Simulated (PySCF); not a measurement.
Gas-phase reaction: 3 SiHF3 + O3 = 3 SiF3OH

Energies from PySCF (xtb for GFN2), thermal terms from the rigid-rotor harmonic-oscillator model, ideal gas at 1 bar. † marks an energy on the PBE0/def2-TZVP geometry and frequencies; other levels use their own. 6-31G* has spherical d functions here. All species are closed-shell singlets. B3LYP is the form with VWN-RPA correlation. SiF3OH: computed as isolated molecules; such fragments, hydroxides, amides, oligomers or adducts are transient or little studied in the gas. The harmonic model lacks anharmonicity and excited electronic states, which grow with temperature; levels with a mode under 35 cm⁻¹ are left out. Strong static correlation: O3. Internal rotation in SiF3OH is treated as a harmonic vibration of one conformer, which makes the entropy rough.

| level | ΔE electronic, kJ | ΔH°(298 K), kJ | ΔS°(298 K), J/K | ΔG°(1200 K), kJ |
|---|---|---|---|---|
| B3LYP/6-31G* | -1077 | -1055 | -112 | -938 |
| B3LYP/def2-TZVP† | -1163 | -1137 | -122 | -1007 |
| GFN2-xTB | -1015 | -993 | -119 | -863 |
| HF/def2-TZVP† | -1380 | -1354 | -122 | -1224 |
| PBE/def2-SVP | -1022 | -997 | -116 | -875 |
| PBE0/def2-QZVP† | -1201 | -1176 | -122 | -1046 |
| ωB97M-V/def2-TZVP† | -1223 | -1198 | -122 | -1068 |
| ωB97X-V/def2-TZVP† | -1194 | -1169 | -122 | -1039 |
ΔH° is lowest at HF/def2-TZVP† and highest at GFN2-xTB. No reference value is set beside these.
